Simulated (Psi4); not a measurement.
**C2H3S− (SMILES C=C[S-]) at BP86/aug-cc-pVDZ (sweep point 3)**

Aim: the vertical electron affinity of C2H3S− at BP86/aug-cc-pVDZ (sweep point 3), from 2 runs. The job is set up through a Python script.

The calculation is run with Psi4 1.11.

4 further runs of the same task are left out: 4 set aside as unsound or not needed.

**1. The molecule**

C2H3S− has 6 atoms, charge -1, and is taken as a singlet. SMILES: `C=C[S-]`. Geometry: relaxed at GFN2-xTB.

Bond lengths: C1–C2 1.339 Å, C2–S3 1.705 Å, C1–H4 1.079 Å, C1–H5 1.084 Å, C2–H6 1.095 Å. Angles: C1–C2–S3 127.1°, C1–C2–H6 118.2°, S3–C2–H6 114.7°, C2–C1–H4 121.5°, C2–C1–H5 121.8°, H4–C1–H5 116.7°.

**2. A single-point energy at BP86/aug-cc-pVDZ (sweep point 3)**

job.py reads:

```python
import psi4

psi4.set_memory(1600000000)
psi4.set_num_threads(1)
psi4.set_output_file('run.log', False)

geom = psi4.geometry("""
-1 1
C     -0.460730     0.221690    -0.536290
C      0.382310    -0.064990     0.464320
S      0.942830    -1.607330     0.925770
H     -0.871980    -0.551520    -1.166630
H     -0.761760     1.239390    -0.754870
H      0.769320     0.762760     1.067700
units angstrom
symmetry c1
""")

psi4.set_options({
    'basis': 'aug-cc-pVDZ',
    'reference': 'rks',
    'puream': True,
    'scf_type': 'pk',
    'dft_radial_points': 35,
    'dft_spherical_points': 110,
})

e = psi4.energy("bp86")
print(f'total energy {e:.8f} hartree = {e * 27.211386:.5f} eV')
```

The run is started by

```
$ python job.py
```

run.log:

```text
[...]
  Running in c1 symmetry.
[...]
  Nuclear repulsion =   85.287794415772723
[...]
  Multiplicity = 1
[...]
  Nalpha       = 16
  Nbeta        = 16
[...]
    Number of basis functions: 100
[...]
   @RKS iter   1:  -475.44995396384240    2.97042e-01   1.17772e-02 ADIIS/DIIS
[...]
   @RKS iter  11:  -476.27805615241732   -1.63004e-08   2.49526e-07 DIIS
[...]
    Orbital Energies [Eh]
    ---------------------
    Doubly Occupied:
       1A    -87.867370     2A     -9.746051     3A     -9.709192
       4A     -7.431533     5A     -5.454484     6A     -5.448223
       7A     -5.445956     8A     -0.524653     9A     -0.408503
      10A     -0.298152    11A     -0.221182    12A     -0.170510
      13A     -0.102020    14A     -0.087527    15A      0.021624
      16A      0.023881
[...]
  @RKS Final Energy:  -476.27805615241732
   => Energetics <=
    Nuclear Repulsion Energy =             85.2877944157727228
    One-Electron Energy =                -830.4276015130872111
    Two-Electron Energy =                 306.7248238782036651
    DFT Exchange-Correlation Energy =     -37.8630729333064906
    Empirical Dispersion Energy =           0.0000000000000000
    VV10 Nonlocal Energy =                  0.0000000000000000
    Total Energy =                       -476.2780561524173208
[...]
 Multipole Moments:
 ------------------------------------------------------------------------------------
     Multipole            Electronic (a.u.)      Nuclear  (a.u.)        Total (a.u.)
 ------------------------------------------------------------------------------------
 L = 1.  Multiply by 2.5417464519 to convert [e a0] to [Debye]
 Dipole X            :          1.8878013           -2.1487903           -0.2609890
 Dipole Y            :         -2.8983773            3.6294855            0.7311082
 Dipole Z            :          1.9033336           -2.1172779           -0.2139443
 Magnitude           :                                                    0.8052370
[...]
```

On the terminal:

```text
total energy -476.27805615 hartree = -12960.18603 eV
```

Wall time 4.8 s (1 thread of AMD EPYC 9R14 (Zen 4), shared host); peak memory 0.54 GiB.

**3. Doublet [C2H3S]2− at the same level**

job.py reads:

```python
import psi4

psi4.set_memory('1600 MB')
psi4.set_num_threads(1)
psi4.set_output_file('c2h3s.out', False)

mol = psi4.geometry("""
-2 2
C     -0.460730     0.221690    -0.536290
C      0.382310    -0.064990     0.464320
S      0.942830    -1.607330     0.925770
H     -0.871980    -0.551520    -1.166630
H     -0.761760     1.239390    -0.754870
H      0.769320     0.762760     1.067700
symmetry c1
""")

options = {'basis': 'aug-cc-pVDZ', 'reference': 'uks', 'puream': True, 'scf_type': 'pk', 'dft_radial_points': 35, 'dft_spherical_points': 110, 'maxiter': 150}
psi4.set_options(options)

result = psi4.energy('bp86')
print(f'total energy {result:.8f} hartree = {result * 27.211386:.5f} eV')
```

The run is started by

```
$ python job.py
```

c2h3s.out:

```text
[...]
  Running in c1 symmetry.
[...]
  Nuclear repulsion =   85.287794415772723
[...]
  Multiplicity = 2
[...]
  Nalpha       = 17
  Nbeta        = 16
[...]
    Number of basis functions: 100
[...]
   @UKS iter   1:  -474.81947891556581    9.27517e-01   1.37047e-02 ADIIS/DIIS
[...]
   @UKS iter  13:  -476.14986567390247   -8.01346e-08   8.68886e-07 DIIS
[...]
   @S^2 Observed:                7.501126042E-01
[...]
    Orbital Energies [Eh]
    ---------------------
    Alpha Occupied:
       1A    -87.770303     2A     -9.636384     3A     -9.597235
       4A     -7.334403     5A     -5.357130     6A     -5.350909
       7A     -5.349265     8A     -0.417123     9A     -0.302784
      10A     -0.189199    11A     -0.106669    12A     -0.062353
      13A      0.003027    14A      0.019061    15A      0.118321
      16A      0.126287    17A      0.176083
    Alpha Virtual:
      18A      0.189227    19A      0.199607    20A      0.228887
      21A      0.247001    22A      0.273215    23A      0.295934
      24A      0.296832    25A      0.304116    26A      0.312205
[...]
  @UKS Final Energy:  -476.14986567390247
   => Energetics <=
    Nuclear Repulsion Energy =             85.2877944157727228
    One-Electron Energy =                -833.6199399247622068
    Two-Electron Energy =                 310.1248616316485140
    DFT Exchange-Correlation Energy =     -37.9425817965615266
    Empirical Dispersion Energy =           0.0000000000000000
    VV10 Nonlocal Energy =                  0.0000000000000000
    Total Energy =                       -476.1498656739024682
[...]
 Multipole Moments:
 ------------------------------------------------------------------------------------
     Multipole            Electronic (a.u.)      Nuclear  (a.u.)        Total (a.u.)
 ------------------------------------------------------------------------------------
 L = 1.  Multiply by 2.5417464519 to convert [e a0] to [Debye]
 Dipole X            :          4.2770575           -2.1487903            2.1282672
 Dipole Y            :         -9.0441204            3.6294855           -5.4146349
 Dipole Z            :          3.9303718           -2.1172779            1.8130939
 Magnitude           :                                                    6.0938577
[...]
```

The script printed:

```text
total energy -476.14986567 hartree = -12956.69779 eV
```

Run time: 5.7 s. Hardware: 1 thread of AMD EPYC 9R14 (Zen 4), shared host; peak memory 0.54 GiB.

**4. Results**

Level: BP86/aug-cc-pVDZ (sweep point 3).

| quantity | value |
| --- | --- |
| singlet C2H3S−: total energy | -476.27806 Eh |
| singlet C2H3S−: HOMO energy | 0.65 eV |
| singlet C2H3S−: LUMO energy | 2.95 eV |
| singlet C2H3S−: HOMO–LUMO gap (to an unbound level, set by the basis) | 2.30 eV |
| doublet [C2H3S]2−: total energy | -476.14987 Eh |
| doublet [C2H3S]2−: HOMO energy (highest over α and β) | 4.79 eV |
| doublet [C2H3S]2−: LUMO energy (lowest over α and β) | 5.15 eV |
| doublet [C2H3S]2−: ⟨S²⟩ | 0.750 |
| vertical electron affinity (to the doublet dianion) | -3.488 eV |

In words: The dianion lies 3.49 eV (337 kJ/mol) above the anion: the electron isn't bound at this level, and such a value depends on the basis. The HOMO (singlet C2H3S−) lies at positive energy, 0.65 eV, as semi-local functionals often give for anions; only total energies tell whether the electron is bound. 
